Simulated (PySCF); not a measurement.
# Unknown compound

An unknown has the formula C3H7N. Its calculated NMR data are:

¹H NMR (300 MHz, computed): δ 9.42 (br s, 1H), 1.93 (s, 3H), 1.83 (s, 3H).

¹³C{¹H} NMR (computed): δ 180.1 (C), 31.8 (CH3), 27.8 (CH3).

PySCF calculation with GIAO PBE0/pcSseg-1 shieldings, spin–spin couplings from B3LYP/pcJ-1 (spin–dipole term only in couplings to heteroatoms) and PBE0-D3(BJ)/def2-SVP structure; one averaged value for each set of equivalent atoms, one computed conformer, gas phase, non-relativistic.

References, each an isolated molecule treated in the same way: ¹H, ¹³C vs TMS.

Which candidate is it?
A. CC(C)=N
B. C=CCN
C. C=NCC
D. C[C@@H]1CN1
E. NC1CC1
F. C/C=N\C

Answers

A. 

1. Rings plus π bonds: 1 (no ring in the answer).
2. 3 carbon signals for 3 carbons: no two carbons are equivalent.
3. Carbon types of the structure: 1 × C, 2 × CH3, leaving 1 H on heteroatoms.
4. δC 180.1: C=N carbon.
5. δC 31.8, 27.8: methyl carbon; aliphatic region, no heteroatom directly attached.
6. δH 9.42: hydrogen on an imine nitrogen; labile proton, position sensitive to the medium.
7. δH 1.93, 1.83: hydrogen on a methyl carbon.

The others: C=NCC would give 4 signals for carbon-bound and other non-exchanging H, not 2; C/C=N\C would give 3 signals for carbon-bound and other non-exchanging H, not 2; C[C@@H]1CN1 would give 4 signals for carbon-bound and other non-exchanging H, not 2; NC1CC1 would give 2 carbon signals, not 3; C=CCN would give 4 signals for carbon-bound and other non-exchanging H, not 2.

Exchangeable OH/NH protons stand at their gas-phase positions; hydrogen bonding in a real sample shifts them, mostly to higher δ. Shifts are as computed. Against solution values, carbons near 30 ppm lie about +2 ppm off and those near 130 ppm about +5 ppm. Of 1211 compounds with measured shifts, 218 miss one by over three times the rms of a fit or turn the order of signals round; such compounds aren't used in these exercises.

Wall times with 11 atoms in the input: PBE0/pcSseg-1 NMR shielding (6 runs), 5.5 to 13 s each; B3LYP/pcJ-1 indirect spin-spin coupling, 20 s. They ran on one thread of Arm Neoverse N1 or Arm Neoverse V1 (where recorded). The times give a sense of scale, and aren't a controlled comparison. Some hosts were shared, so the times are rough.
